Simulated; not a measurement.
**C5: levels of theory**

The task, for C5: compare levels of theory; the runs are relaxing the atoms, batch in weak fields and harmonic vibrations.

Program: an electronic-structure code. Level of theory: DFT PBE, Gaussian basis cc-pVTZ, and further levels as typed in the inputs. These are calculated values, not measurements.

## (1) Starting point

Bond lengths: C1–C2 1.308 Å, C2–C3 1.308 Å, C3–C4 1.306 Å, C1–C5 1.297 Å, C4–C5 1.294 Å. Angles: C1–C2–C3 107.9°, C2–C1–C5 107.3°, C2–C3–C4 107.9°, C3–C4–C5 107.5°, C1–C5–C4 109.3°.

Coordinates:

```xyz
5

C     1.1103   -0.0033    0.0000
C     0.3392    1.0528    0.0000
C    -0.9037    0.6441    0.0000
C    -0.8979   -0.6619    0.0000
C     0.3381   -1.0457    0.0000
```

## (2) Relaxing the atoms: C5

Input file input.yaml:

```yaml
relax:
  f_tol: 0.001
  max_steps: 200
crystal:
  periodic: [false, false, false]
  atoms:
    - { symbol: C, position_ang: [1.110258, -0.003309, 0.0] }
    - { symbol: C, position_ang: [0.339204, 1.052818, 0.0] }
    - { symbol: C, position_ang: [-0.903741, 0.644084, 0.0] }
    - { symbol: C, position_ang: [-0.897947, -0.661928, 0.0] }
    - { symbol: C, position_ang: [0.338137, -1.045687, 0.0] }
basis:
  gaussian: { orbitals: cc-pVTZ }
hamiltonian:
  xc: pbe
```

Started as:

```
dft run input.yaml --threads 4 --pin off --max-ram 6144MiB --backend cpu --events-out ev --progress --plain --runs-dir out
```

The program printed (excerpt; [...] marks lines left out):

```text
Warning: RAYON_NUM_THREADS=4 ignored (pool sized by the plan → 4); use --threads N
[...]
Functional definition: PBE
[...]
820 factors; their error is unknown
[...]
mean field -5163.77394279 eV, -189.7651922660 hartree, gradient 1.6e-6 eV, S^2 0.000000; 10 other end points of the search recorded, 0 dependent functions left out
[...]
reference -5163.77397155 eV, -189.7651933228 hartree; 15, 15 occupied and 135, 135 virtual orbitals, 820 factors
WARN: the results are in doubt because the forces break the atoms' symmetry
relax step   1: F+E_penalty+E_count = -5163.77394279 eV  Δ(F+E_penalty+E_count) = +0.000e0 eV  max|allowed force component| = 6.984e0 eV/Å  Δτ_max = 0.0000 Å  (876 SCF iters, accepted)
[...]
relax step   5: F+E_penalty+E_count = -5168.19890459 eV  Δ(F+E_penalty+E_count) = -3.001e-1 eV  max|allowed force component| = 2.685e0 eV/Å  Δτ_max = 0.0560 Å  (35 SCF iters, accepted)
[...]
relax step   9: F+E_penalty+E_count = -5168.40490459 eV  Δ(F+E_penalty+E_count) = -3.086e-4 eV  max|allowed force component| = 5.811e-2 eV/Å  Δτ_max = 0.0032 Å  (36 SCF iters, accepted)
[...]
relax step  13: F+E_penalty+E_count = -5168.40625801 eV  Δ(F+E_penalty+E_count) = +7.445e-5 eV  max|allowed force component| = 6.248e-2 eV/Å  Δτ_max = 0.0022 Å  (36 SCF iters, rejected (line search))
[...]
relax step  15: F+E_penalty+E_count = -5168.40635884 eV  Δ(F+E_penalty+E_count) = -4.045e-7 eV  max|allowed force component| = 4.455e-3 eV/Å  Δτ_max = 0.0003 Å  (22 SCF iters, accepted)
[...]
relax step  16: F+E_penalty+E_count = -5168.40635951 eV  Δ(F+E_penalty+E_count) = -6.761e-7 eV  max|allowed force component| = 4.880e-4 eV/Å  Δτ_max = 0.0001 Å  (22 SCF iters, accepted)
820 factors; their error is unknown
[...]
mean field -5168.40635951 eV, -189.9354304404 hartree, gradient 4.6e-5 eV, S^2 0.000000; 1 other end points of the search recorded, 0 dependent functions left out
[...]
reference -5168.40639233 eV, -189.9354316466 hartree; 15, 15 occupied and 135, 135 virtual orbitals, 820 factors
Total energy: -5168.40639233 eV, -189.9354316466 hartree
Atom 0 at     1.340249     0.033261    -0.236818 Å, force    -0.000085     0.000092    -0.000267 eV/Å
Atom 1 at     0.439626     0.947417     0.360152 Å, force     0.000109     0.000488     0.000237 eV/Å
Atom 2 at    -0.923455     0.500152    -0.357851 Å, force     0.000218    -0.000068    -0.000033 eV/Å
Atom 3 at    -1.104650    -0.771881     0.235702 Å, force    -0.000052    -0.000079    -0.000133 eV/Å
Atom 4 at     0.234141    -0.722970    -0.001185 Å, force    -0.000189    -0.000432     0.000195 eV/Å
Dipole moment:     0.041205    -0.125425    -0.000193 e Å
```

It took 22 s on 4 threads of Arm Neoverse V2, shared host; peak memory 0.27 GiB.

The steps of the relaxation:

```
step  E - E(step 1) (eV)  largest force component (eV/Å)
   1              0.0000                          6.9841
   2             -1.4769                          3.5370
   3             -3.6339                          4.9531
   4             -4.1248                          3.2399
   5             -4.4250                          2.6851
   6             -4.5999                          0.9355
   7             -4.6254                          0.3248
   8             -4.6307                          0.0573
   9             -4.6310                          0.0581
  10             -4.6318                          0.0455
  11             -4.6323                          0.0269
  12             -4.6324                          0.0351
  13             -4.6323                          0.0625
  14             -4.6324                          0.0056
  15             -4.6324                          0.0045
  16             -4.6324                          0.0005
```

Step 1 is the start. Step 13 was tried and not accepted.

Before: Bond lengths: C1–C2 1.308 Å, C2–C3 1.308 Å, C3–C4 1.306 Å, C1–C5 1.297 Å, C4–C5 1.294 Å. Angles: C1–C2–C3 107.9°, C2–C1–C5 107.3°, C2–C3–C4 107.9°, C3–C4–C5 107.5°, C1–C5–C4 109.3°.

After: Bond lengths: C1–C2 1.415 Å, C2–C3 1.604 Å, C3–C4 1.415 Å, C1–C5 1.360 Å, C4–C5 1.360 Å. Angles: C1–C2–C3 99.9°, C2–C1–C5 76.6°, C2–C3–C4 99.9°, C3–C4–C5 76.6°, C1–C5–C4 148.2°.

## (3) Batch in weak fields

It takes final geometries of earlier steps.

Input file input.yaml:

```yaml
hamiltonian:
  xc: pbe
batch:
  members: [f0p.yaml, f0m.yaml, f1p.yaml, f1m.yaml, f2p.yaml, f2m.yaml]
output:
  forces: true
scf:
  lower_state_search: "off"
# f0m.yaml, one of 6 members:
crystal:
  periodic: [false, false, false]
  atoms:
    - { symbol: C, position_ang: [1.34024915, 0.03326087, -0.23681786] }
    - { symbol: C, position_ang: [0.4396256, 0.94741695, 0.36015156] }
    - { symbol: C, position_ang: [-0.92345537, 0.50015183, -0.35785103] }
    - { symbol: C, position_ang: [-1.10464977, -0.77188142, 0.23570234] }
    - { symbol: C, position_ang: [0.23414138, -0.72297024, -0.001185] }
basis:
  gaussian:
    orbitals: cc-pVTZ
    point_charges:
      - { charge: 2.500062, position_ang: [59.997182, -0.002804, 0.0] }
      - { charge: -2.500062, position_ang: [-60.002818, -0.002804, 0.0] }
```

The program printed (excerpt; [...] marks lines left out):

```text
Warning: RAYON_NUM_THREADS=4 ignored (pool sized by the plan → 4); use --threads N
[...]
[... 1 set-up line as earlier in the session ...]
[...]
Member 1: Total energy: -5168.40571841 eV, -189.9354068803 hartree
Member 1: Atom 0 at     1.340249     0.033261    -0.236818 Å, force     0.010583    -0.007594    -0.000650 eV/Å
Member 1: Atom 1 at     0.439626     0.947417     0.360152 Å, force    -0.010728     0.002584     0.002145 eV/Å
Member 1: Atom 2 at    -0.923455     0.500152    -0.357851 Å, force    -0.004743    -0.003367     0.002782 eV/Å
Member 1: Atom 3 at    -1.104650    -0.771881     0.235702 Å, force     0.005238     0.010855    -0.000054 eV/Å
Member 1: Atom 4 at     0.234141    -0.722970    -0.001185 Å, force    -0.000340    -0.002482    -0.004221 eV/Å
Member 1: Dipole moment:     0.027570    -0.126836    -0.000077 e Å
[...]
Member 4: Atom 4 at     0.234141    -0.722970    -0.001185 Å, force    -0.007841    -0.002924     0.001221 eV/Å
Member 4: Dipole moment:     0.041093    -0.125459     0.006589 e Å
Member 4: Checks for a lower state left out: stability, starts, cluster_reference, orbital_swaps, neighbouring_geometries, increment
Member 5: Total energy: -5168.40647181 eV, -189.9354345674 hartree
Member 5: Atom 0 at     1.340249     0.033261    -0.236818 Å, force    -0.002472    -0.003443    -0.001660 eV/Å
Member 5: Atom 1 at     0.439626     0.947417     0.360152 Å, force    -0.001238     0.001505     0.002200 eV/Å
Member 5: Atom 2 at    -0.923455     0.500152    -0.357851 Å, force     0.000150    -0.001926     0.002018 eV/Å
Member 5: Atom 3 at    -1.104650    -0.771881     0.235702 Å, force    -0.003948     0.001713    -0.001522 eV/Å
Member 5: Atom 4 at     0.234141    -0.722970    -0.001185 Å, force     0.007509     0.002151    -0.001040 eV/Å
Member 5: Dipole moment:     0.041319    -0.125392    -0.006974 e Å
Member 5: Checks for a lower state left out: stability, starts, cluster_reference, orbital_swaps, neighbouring_geometries, increment
```

Wall time 4.2 s (4 threads of Arm Neoverse V2, shared host); peak memory 0.37 GiB.

## (4) Harmonic vibrations

It takes the final geometry of step 3.

Input file input.yaml:

```yaml
crystal:
  periodic: [false, false, false]
  atoms:
    - { symbol: C, position_ang: [1.34024915, 0.03326087, -0.23681786] }
    - { symbol: C, position_ang: [0.4396256, 0.94741695, 0.36015156] }
    - { symbol: C, position_ang: [-0.92345537, 0.50015183, -0.35785103] }
    - { symbol: C, position_ang: [-1.10464977, -0.77188142, 0.23570234] }
    - { symbol: C, position_ang: [0.23414138, -0.72297024, -0.001185] }
basis:
  gaussian: { orbitals: cc-pVTZ }
hamiltonian:
  xc: pbe
phonons: {}
```

Started as:

```
dft run input.yaml --threads 4 --pin off --max-ram 6144MiB --backend cpu --events-out ev --progress --plain --runs-dir out
```

The program printed (excerpt; [...] marks lines left out):

```text
Warning: RAYON_NUM_THREADS=4 ignored (pool sized by the plan → 4); use --threads N
[...]
[... 1 set-up line as earlier in the session ...]
[...]
820 factors; their error is unknown
[...]
mean field -5168.40636729 eV, -189.9354307262 hartree, gradient 2.1e-5 eV, S^2 0.000000; 0 other end points of the search recorded, 0 dependent functions left out
[...]
reference -5168.40640018 eV, -189.9354319349 hartree; 15, 15 occupied and 135, 135 virtual orbitals, 820 factors
[...]
820 factors; their error is unknown
mean field -5168.40623780 eV, -189.9354259677 hartree, gradient 2.7e-6 eV, S^2 0.000000; 0 other end points of the search recorded, 0 dependent functions left out
[...]
reference -5168.40627070 eV, -189.9354271767 hartree; 15, 15 occupied and 135, 135 virtual orbitals, 820 factors
[...]
820 factors; their error is unknown
[...]
820 factors; their error is unknown
mean field -5168.40634225 eV, -189.9354298060 hartree, gradient 1.0e-6 eV, S^2 0.000000; 0 other end points of the search recorded, 0 dependent functions left out
[...]
reference -5168.40637514 eV, -189.9354310147 hartree; 15, 15 occupied and 135, 135 virtual orbitals, 820 factors
Total energy: -5168.40640018 eV, -189.9354319349 hartree
Atom 0 at     1.340249     0.033261    -0.236818 Å, force    -0.000105     0.000062    -0.000250 eV/Å
Atom 1 at     0.439626     0.947417     0.360152 Å, force    -0.000137     0.000346     0.000216 eV/Å
Atom 2 at    -0.923455     0.500152    -0.357851 Å, force     0.000357    -0.000317     0.000091 eV/Å
Atom 3 at    -1.104650    -0.771881     0.235702 Å, force     0.000055     0.000285    -0.000148 eV/Å
Atom 4 at     0.234141    -0.722970    -0.001185 Å, force    -0.000171    -0.000376     0.000091 eV/Å
Dipole moment:     0.041206    -0.125425    -0.000193 e Å
Vibrations: 305.61 315.11 589.66 598.85 769.82 894.06 1045.04 1171.39 1562.56 cm⁻¹, zero-point energy 0.449572 eV
```

It took 16 s on 4 threads of Arm Neoverse V2, shared host; peak memory 0.15 GiB.

Harmonic frequencies from the force constants, with rigid motions projected out (i: imaginary):

| mode | cm⁻¹ | IR (km/mol) |
| --- | --- | --- |
| 1 | 306 | 17.6 |
| 2 | 315 | 40.8 |
| 3 | 590 | 6.2 |
| 4 | 599 | 0.3 |
| 5 | 770 | 2.0 |
| 6 | 894 | 57.3 |
| 7 | 1046 | 10.7 |
| 8 | 1172 | 8.4 |
| 9 | 1563 | 32.0 |

## (5) Relaxing the atoms: B3LYP, Gaussian basis cc-pVTZ

Input file input.yaml:

```yaml
relax:
  f_tol: 0.001
  max_steps: 200
crystal:
  periodic: [false, false, false]
  atoms:
    - { symbol: C, position_ang: [1.110258, -0.003309, 0.0] }
    - { symbol: C, position_ang: [0.339204, 1.052818, 0.0] }
    - { symbol: C, position_ang: [-0.903741, 0.644084, 0.0] }
    - { symbol: C, position_ang: [-0.897947, -0.661928, 0.0] }
    - { symbol: C, position_ang: [0.338137, -1.045687, 0.0] }
basis:
  gaussian: { orbitals: cc-pVTZ }
hamiltonian:
  xc: { name: B3LYP }
```

Started as:

```
dft run input.yaml --threads 4 --pin off --max-ram 6144MiB --backend cpu --events-out ev --progress --plain --runs-dir out
```

The program printed (excerpt; [...] marks lines left out):

```text
Warning: RAYON_NUM_THREADS=4 ignored (pool sized by the plan → 4); use --threads N
[...]
Functional definition: B3LYP
[...]
820 factors; their error is unknown
[...]
mean field -5169.60437112 eV, -189.9794565550 hartree, gradient 8.5e-6 eV, S^2 0.000000; 11 other end points of the search recorded, 0 dependent functions left out
[...]
reference -5169.60457128 eV, -189.9794639105 hartree; 15, 15 occupied and 135, 135 virtual orbitals, 820 factors
WARN: the results are in doubt because the forces break the atoms' symmetry
relax step   1: F+E_penalty+E_count = -5169.60437112 eV  Δ(F+E_penalty+E_count) = +0.000e0 eV  max|allowed force component| = 6.729e0 eV/Å  Δτ_max = 0.0000 Å  (554 SCF iters, accepted)
[...]
relax step   6: F+E_penalty+E_count = -5174.10847161 eV  Δ(F+E_penalty+E_count) = +1.785e-2 eV  max|allowed force component| = 2.783e0 eV/Å  Δτ_max = 0.1809 Å  (43 SCF iters, rejected (line search))
[...]
relax step  22: F+E_penalty+E_count = -5177.54143149 eV  Δ(F+E_penalty+E_count) = -1.286e-5 eV  max|allowed force component| = 7.454e-4 eV/Å  Δτ_max = 0.0029 Å  (33 SCF iters, accepted)
820 factors; their error is unknown
[...]
mean field -5177.54143149 eV, -190.2711381435 hartree, gradient 2.0e-5 eV, S^2 0.000000; 1 other end points of the search recorded, 0 dependent functions left out
[...]
reference -5177.54168070 eV, -190.2711473019 hartree; 15, 15 occupied and 135, 135 virtual orbitals, 820 factors
Total energy: -5177.54168070 eV, -190.2711473019 hartree
Atom 0 at     1.198101     0.387806     0.201819 Å, force     0.000715     0.000335    -0.000091 eV/Å
Atom 1 at     2.402222     0.780475     0.403406 Å, force    -0.000066    -0.000308     0.000240 eV/Å
Atom 2 at    -2.408064    -0.785119    -0.404043 Å, force     0.000096    -0.000357     0.000155 eV/Å
Atom 3 at    -1.203613    -0.393989    -0.201443 Å, force    -0.000745     0.000065    -0.000110 eV/Å
Atom 4 at    -0.002735    -0.003195     0.000260 Å, force     0.000000     0.000265    -0.000193 eV/Å
Dipole moment:     0.000083    -0.000378     0.000251 e Å
```

Run time: 34 s. Hardware: 4 threads of Arm Neoverse V2, shared host; peak memory 0.33 GiB.

Relaxation path:

| step | E - E(step 1) (eV) | largest force component (eV/Å) |
| --- | --- | --- |
| 1 | 0.0000 | 6.7290 |
| 2 | -1.5583 | 3.4885 |
| 3 | -3.7387 | 4.8311 |
| 4 | -4.2260 | 2.9418 |
| 5 | -4.5220 | 2.3764 |
| 6 | -4.5041 | 2.7830 |
| 7 | -4.6880 | 0.4229 |
| 8 | -4.7023 | 0.7151 |
| 9 | -4.8008 | 1.5756 |
| 10 | -5.1581 | 2.6443 |
| 11 | -5.5940 | 1.5855 |
| 12 | -6.1037 | 1.1243 |
| 13 | -6.4793 | 1.7293 |
| 14 | -6.8280 | 1.0975 |
| 15 | -7.0808 | 1.4652 |
| 16 | -7.2778 | 2.0197 |
| 17 | -7.5967 | 0.7098 |
| 18 | -7.7557 | 0.6734 |
| 19 | -7.8875 | 0.3644 |
| 20 | -7.9362 | 0.0766 |
| 21 | -7.9370 | 0.0053 |
| 22 | -7.9371 | 0.0007 |

Step 1 is the start. Step 6 was tried and not accepted.

Before: Bond lengths: C1–C2 1.308 Å, C2–C3 1.308 Å, C3–C4 1.306 Å, C1–C5 1.297 Å, C4–C5 1.294 Å. Angles: C1–C2–C3 107.9°, C2–C1–C5 107.3°, C2–C3–C4 107.9°, C3–C4–C5 107.5°, C1–C5–C4 109.3°.

After: Bond lengths: C1–C2 1.282 Å, C3–C4 1.282 Å, C1–C5 1.279 Å, C4–C5 1.279 Å. Angles: C2–C1–C5 180.0°, C3–C4–C5 180.0°, C1–C5–C4 180.0°.

## (6) Batch in weak fields

It takes final geometries of earlier steps.

Input file input.yaml:

```yaml
hamiltonian:
  xc: { name: B3LYP }
batch:
  members: [f0p.yaml, f0m.yaml, f1p.yaml, f1m.yaml, f2p.yaml, f2m.yaml]
output:
  forces: true
scf:
  lower_state_search: "off"
# f0m.yaml, one of 6 members:
crystal:
  periodic: [false, false, false]
  atoms:
    - { symbol: C, position_ang: [1.19810078, 0.38780569, 0.20181943] }
    - { symbol: C, position_ang: [2.40222223, 0.78047475, 0.40340641] }
    - { symbol: C, position_ang: [-2.40806397, -0.78511885, -0.40404255] }
    - { symbol: C, position_ang: [-1.20361311, -0.39398876, -0.20144333] }
    - { symbol: C, position_ang: [-0.00273493, -0.00319483, 0.00026004] }
basis:
  gaussian:
    orbitals: cc-pVTZ
    point_charges:
      - { charge: 2.500062, position_ang: [59.997182, -0.002804, 0.0] }
      - { charge: -2.500062, position_ang: [-60.002818, -0.002804, 0.0] }
```

The program printed (excerpt; [...] marks lines left out):

```text
Warning: RAYON_NUM_THREADS=4 ignored (pool sized by the plan → 4); use --threads N
[...]
[... 1 set-up line as earlier in the session ...]
[...]
Member 2: Total energy: -5177.54175449 eV, -190.2711500137 hartree
Member 2: Atom 0 at     1.198101     0.387806     0.201819 Å, force    -0.017959    -0.004690    -0.003216 eV/Å
Member 2: Atom 1 at     2.402222     0.780475     0.403406 Å, force     0.011039    -0.001112     0.002096 eV/Å
Member 2: Atom 2 at    -2.408064    -0.785119    -0.404043 Å, force     0.011094    -0.001263     0.002006 eV/Å
Member 2: Atom 3 at    -1.203613    -0.393989    -0.201443 Å, force    -0.019375    -0.004932    -0.003246 eV/Å
Member 2: Atom 4 at    -0.002735    -0.003195     0.000260 Å, force     0.015216     0.012016     0.002362 eV/Å
Member 2: Dipole moment:     0.006342     0.007781     0.001302 e Å
[...]
Member 5: Atom 4 at    -0.002735    -0.003195     0.000260 Å, force    -0.007856    -0.002292    -0.008311 eV/Å
Member 5: Dipole moment:    -0.003145    -0.001429    -0.006408 e Å
Member 5: Checks for a lower state left out: stability, starts, cluster_reference, orbital_swaps, neighbouring_geometries, increment
Member 4: Total energy: -5177.54175203 eV, -190.2711499234 hartree
Member 4: Atom 0 at     1.198101     0.387806     0.201819 Å, force    -0.008898    -0.002805    -0.000639 eV/Å
Member 4: Atom 1 at     2.402222     0.780475     0.403406 Å, force     0.005662     0.001564    -0.003233 eV/Å
Member 4: Atom 2 at    -2.408064    -0.785119    -0.404043 Å, force     0.005765     0.001480    -0.003342 eV/Å
Member 4: Atom 3 at    -1.203613    -0.393989    -0.201443 Å, force    -0.010366    -0.003054    -0.000683 eV/Å
Member 4: Atom 4 at    -0.002735    -0.003195     0.000260 Å, force     0.007844     0.002818     0.007923 eV/Å
Member 4: Dipole moment:     0.003310     0.000672     0.006910 e Å
Member 4: Checks for a lower state left out: stability, starts, cluster_reference, orbital_swaps, neighbouring_geometries, increment
```

Wall time 5.5 s (4 threads of Arm Neoverse V2, shared host); peak memory 0.74 GiB.

## (7) Harmonic vibrations

It takes the final geometry of step 6.

Input file input.yaml:

```yaml
crystal:
  periodic: [false, false, false]
  atoms:
    - { symbol: C, position_ang: [1.19810078, 0.38780569, 0.20181943] }
    - { symbol: C, position_ang: [2.40222223, 0.78047475, 0.40340641] }
    - { symbol: C, position_ang: [-2.40806397, -0.78511885, -0.40404255] }
    - { symbol: C, position_ang: [-1.20361311, -0.39398876, -0.20144333] }
    - { symbol: C, position_ang: [-0.00273493, -0.00319483, 0.00026004] }
basis:
  gaussian: { orbitals: cc-pVTZ }
hamiltonian:
  xc: { name: B3LYP }
phonons: {}
```

Started as:

```
dft run input.yaml --threads 4 --pin off --max-ram 6144MiB --backend cpu --events-out ev --progress --plain --runs-dir out
```

The program printed (excerpt; [...] marks lines left out):

```text
Warning: RAYON_NUM_THREADS=4 ignored (pool sized by the plan → 4); use --threads N
[...]
[... 1 set-up line as earlier in the session ...]
[...]
820 factors; their error is unknown
[...]
mean field -5177.54143028 eV, -190.2711380992 hartree, gradient 1.1e-5 eV, S^2 0.000000; 0 other end points of the search recorded, 0 dependent functions left out
[...]
reference -5177.54168058 eV, -190.2711472975 hartree; 15, 15 occupied and 135, 135 virtual orbitals, 820 factors
[...]
820 factors; their error is unknown
mean field -5177.54106241 eV, -190.2711245802 hartree, gradient 2.2e-6 eV, S^2 0.000000; 0 other end points of the search recorded, 0 dependent functions left out
[...]
reference -5177.54131265 eV, -190.2711337764 hartree; 15, 15 occupied and 135, 135 virtual orbitals, 820 factors
[...]
820 factors; their error is unknown
[...]
820 factors; their error is unknown
mean field -5177.54139335 eV, -190.2711367420 hartree, gradient 2.3e-6 eV, S^2 0.000000; 0 other end points of the search recorded, 0 dependent functions left out
[...]
reference -5177.54164365 eV, -190.2711459403 hartree; 15, 15 occupied and 135, 135 virtual orbitals, 820 factors
Total energy: -5177.54168058 eV, -190.2711472975 hartree
Atom 0 at     1.198101     0.387806     0.201819 Å, force     0.000710     0.000327    -0.000088 eV/Å
Atom 1 at     2.402222     0.780475     0.403406 Å, force    -0.000029    -0.000293     0.000244 eV/Å
Atom 2 at    -2.408064    -0.785119    -0.404043 Å, force     0.000071    -0.000369     0.000152 eV/Å
Atom 3 at    -1.203613    -0.393989    -0.201443 Å, force    -0.000746     0.000072    -0.000114 eV/Å
Atom 4 at    -0.002735    -0.003195     0.000260 Å, force    -0.000007     0.000263    -0.000194 eV/Å
Dipole moment:     0.000083    -0.000378     0.000251 e Å
Vibrations: 121.66 121.68 232.90 232.92 573.45 573.46 797.02 1493.83 2041.10 2255.29 cm⁻¹, zero-point energy 0.523418 eV
```

Wall time 22 s (4 threads of Arm Neoverse V2, shared host); peak memory 0.24 GiB.

Harmonic frequencies from the force constants, with rigid motions projected out (i: imaginary):

| mode | cm⁻¹ | IR (km/mol) |
| --- | --- | --- |
| 1 | 122 | 14.9 |
| 2 | 122 | 14.8 |
| 3 | 233 | 0.0 |
| 4 | 233 | 0.0 |
| 5 | 574 | 3.0 |
| 6 | 574 | 3.1 |
| 7 | 797 | 0.0 |
| 8 | 1495 | 125.1 |
| 9 | 2042 | 0.0 |
| 10 | 2256 | 2750.8 |

(Continued in part 2 of 2.)
